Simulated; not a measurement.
Input:

Input:
```yaml
crystal:
  periodic: [false, false, false]
  atoms:
    - {symbol: C, position_ang: [-0.00000000, -0.00000000, -0.16050164]}
    - {symbol: H, position_ang: [0.00000000, 0.00000000, 0.96300985]}
basis:
  gaussian:
    orbitals: def2-TZVPD
hamiltonian:
  xc: {name: r2SCAN0}
magnetization: {spin_polarized: true, initial_magnetization: 1}
output: {forces: true}
```

Question: What final total energy does it print?

Answer: -38.46403 Eh (r2SCAN0/def2-TZVPD). The basis has 46 functions.

The determinant is spin-contaminated: <S^2> is 1.07 against 0.75 for a pure state.
